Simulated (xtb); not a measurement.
C$_{2}$H$_{3}$O$_{2}$, charge +1, singlet, at a GFN2-xTB geometry of the parent state (a state made from the parent by changing its charge); xtb with GFN1-xTB.

The xtb input:
```
$ xtb mol.xyz --gfn 1 --chrg 1 --uhf 0 --json

# file mol.xyz
7

C      0.04765939     0.08243276    -0.05118241
O      0.27214038     1.15850639    -0.57845970
O     -1.15674511    -0.20174152     0.49367599
H     -1.74941322     0.55735887     0.38773571
C      0.98018779    -0.98897084     0.06432854
H      0.69019151    -1.90286014     0.54732555
H      1.96897649    -0.86938916    -0.33566831
```

The log (banner, timings and long lists left out):

```
   ID    Z sym.   atoms
    1    6 C      1, 5
    2    8 O      2, 3
    3    1 H      4, 6, 7

           -------------------------------------------------
          |                Calculation Setup                |
           -------------------------------------------------

           -------------------------------------------------
          |                 G F N 1 - x T B                 |
           -------------------------------------------------

          ...................................................
          :                      SETUP                      :
          :.................................................:
          :  # basis functions                  22          :
          :  # atomic orbitals                  22          :
          :  # shells                           14          :
          :  # electrons                        22          :
          :  # halogen bonds                     0          :
          :  max. iterations                   250          :
          :  Hamiltonian                  GFN1-xTB          :
          :  restarted?                      false          :
          :  GBSA solvation                  false          :
          :  PC potential                    false          :
          :  electronic temp.          300.0000000     K    :
          :  accuracy                    1.0000000          :
          :  -> integral cutoff          0.2500000E+02      :
          :  -> integral neglect         0.1000000E-07      :
          :  -> SCF convergence          0.1000000E-05 Eh   :
          :  -> wf. convergence          0.2000000E-04 e    :
          :  Broyden damping             0.4000000          :
          :  net charge                          1          :
          :  unpaired electrons                  0          :
          ...................................................

 iter      E             dE          RMSdq      gap      omega  full diag
   1    -14.5320610 -0.145321E+02  0.725E+00    2.52       0.0  T
   2    -14.0667364  0.465325E+00  0.932E+00    0.15       1.0  T
   3    -14.6512592 -0.584523E+00  0.388E+00    2.29       1.0  T
   4    -14.7010878 -0.498286E-01  0.161E+00    1.17       1.0  T
   5    -14.7125401 -0.114522E-01  0.578E-01    0.59       1.0  T
   6    -14.7140923 -0.155223E-02  0.274E-01    0.42       1.0  T
   7    -14.7143577 -0.265397E-03  0.135E-01    0.34       1.0  T
   8    -14.7144741 -0.116380E-03  0.338E-02    0.31       1.1  T
   9    -14.7144812 -0.709652E-05  0.328E-03    0.29      11.5  T
  10    -14.7144812 -0.458157E-07  0.141E-03    0.29      26.8  T
  11    -14.7144812 -0.113411E-07  0.933E-04    0.29      40.5  T
  12    -14.7144812 -0.622066E-08  0.481E-04    0.29      78.6  T
  13    -14.7144812 -0.268269E-08  0.296E-05    0.29    1278.7  T
  14    -14.7144812 -0.862244E-11  0.248E-06    0.29   15238.7  T

   *** convergence criteria satisfied after 14 iterations ***

         :::::::::::::::::::::::::::::::::::::::::::::::::::::
         ::                     SUMMARY                     ::
         :::::::::::::::::::::::::::::::::::::::::::::::::::::
         :: total energy             -14.586439703037 Eh    ::
         :: gradient norm              0.098034599626 Eh/a0 ::
         :: HOMO-LUMO gap              0.293002531075 eV    ::
         ::.................................................::
         :: SCC energy               -14.714481229850 Eh    ::
         :: -> electrostatic           0.229382654381 Eh    ::
         :: repulsion energy           0.129510892147 Eh    ::
         :: dispersion energy         -0.001469365334 Eh    ::
         :: halogen bond corr.         0.000000000000 Eh    ::
         :: add. restraining           0.000000000000 Eh    ::
         :: total charge               1.000000000000 e     ::
         :::::::::::::::::::::::::::::::::::::::::::::::::::::

           -------------------------------------------------
          |                Property Printout                |
           -------------------------------------------------

    * Orbital Energies and Occupations

         #    Occupation            Energy/Eh            Energy/eV
      -------------------------------------------------------------
         1        2.0000           -1.0888497             -29.6291
         2        2.0000           -1.0753936             -29.2629
         3        2.0000           -1.0035965             -27.3093
         4        2.0000           -0.9439866             -25.6872
         5        2.0000           -0.9065269             -24.6679
         6        2.0000           -0.9001502             -24.4943
         7        2.0000           -0.8943570             -24.3367
         8        2.0000           -0.8582470             -23.3541
         9        2.0000           -0.8211392             -22.3443
        10        2.0000           -0.7964111             -21.6714
        11        1.9931           -0.7635690             -20.7778 (HOMO)
        12        0.0069           -0.7528013             -20.4848 (LUMO)
        13                         -0.5179466             -14.0940
        14                         -0.4188413             -11.3973
        15                         -0.3707519             -10.0887
        16                         -0.3390831              -9.2269
        17                         -0.1295701              -3.5258
        18                         -0.0636640              -1.7324
        19                         -0.0017868              -0.0486
        20                          0.0494039               1.3443
        21                          0.1373623               3.7378
        22                          0.4077571              11.0956
      -------------------------------------------------------------
                  HL-Gap            0.0107676 Eh            0.2930 eV
             Fermi-level           -0.7581852 Eh          -20.6313 eV

  Mulliken/CM5 charges         n(s)   n(p)   n(d)
     1C     0.60257  0.65103   0.945  2.452  0.000
     2O    -0.33244 -0.37915   1.724  4.608  0.000
     3O    -0.44109 -0.63673   1.701  4.740  0.000
     4H     0.45660  0.63242   0.543  0.000  0.000
     5C     0.31886  0.22356   1.245  2.436  0.000
     6H     0.19764  0.25481   0.802  0.000  0.000
     7H     0.19787  0.25405   0.802  0.000  0.000

Wiberg/Mayer (AO) data.
largest (>0.10) Wiberg bond orders for each atom

 ---------------------------------------------------------------------------
     #   Z sym  total        # sym  WBO       # sym  WBO       # sym  WBO
 ---------------------------------------------------------------------------
     1   6 C    3.888 --     2 O    1.657     3 O    1.157     5 C    1.080
     2   8 O    2.092 --     1 C    1.657     3 O    0.216     5 C    0.194
     3   8 O    2.194 --     1 C    1.157     4 H    0.780     2 O    0.216
     4   1 H    0.799 --     3 O    0.780
     5   6 C    3.202 --     1 C    1.080     6 H    0.947     7 H    0.946
                             2 O    0.194
     6   1 H    0.964 --     5 C    0.947
     7   1 H    0.964 --     5 C    0.946
 ---------------------------------------------------------------------------

Topologies differ in total number of bonds
Writing topology from bond orders to xtbtopo.mol

 dipole moment from electron density (au)
     X       Y       Z
   0.9114  -1.6786   0.3757  total (Debye):    4.948

           -------------------------------------------------
          | TOTAL ENERGY              -14.586439703037 Eh   |
          | GRADIENT NORM               0.098034599626 Eh/α |
          | HOMO-LUMO GAP               0.293002531075 eV   |
           -------------------------------------------------

normal termination of xtb
```
